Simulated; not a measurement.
A made-up structure of C2H4OS, singlet:

```xyz
8
angstrom
C -0.2180 1.3851 -0.5400
C 0.3398 0.3038 -0.0042
S -0.4504 -0.6703 1.1981
O 0.1911 -2.1631 0.8855
H -1.2459 1.6604 -0.3313
H -1.0244 0.0840 2.1734
H 1.3656 0.0139 -0.2173
H -0.3381 -2.5720 0.1915
```

It is relaxed with PBE-D4/def2-SVP and then PBE0-D4/def2-TZVP. Atoms count as bonded within 1.22 times the sum of their covalent radii (H–H: 0.88 Å). The end point is not checked to be a true minimum.

Problem. Does its bonding change? (Judge from chemistry; the calculation decides.)

Solution. Computed: Yes. Formed: none; broken: C2–S3.

Where it ends: The first stage lowers the energy by 3.07 eV in 29 steps. It ends as a complex of H₂SO ([OH][SH]) + C₂H₂ (C#C):
```tsv
atom	x (Å)	y (Å)	z (Å)
C1	-0.3550	1.6614	-0.2811
C2	0.7994	1.3445	-0.3400
S3	-0.5991	-1.3324	0.4801
O4	-1.0677	-2.7389	1.2347
H5	-1.3821	1.9395	-0.2347
H6	-0.3139	-0.6035	1.5764
H7	1.8256	1.0666	-0.4006
H8	-0.2875	-3.2954	1.3208
```

Labels in which every atom is bracketed show which atoms are joined, not bond orders.

For scale, one of the runs: PBE0-D4/def2-TZVP relaxation, 154 basis functions, launched by `dft run in.yaml --threads 2 --pin off --events-out ev --progress --plain --max-ram 4352MiB`. Hardware: 2 CPU threads of an Arm Neoverse V2, shared host. Wall time about 21 s.
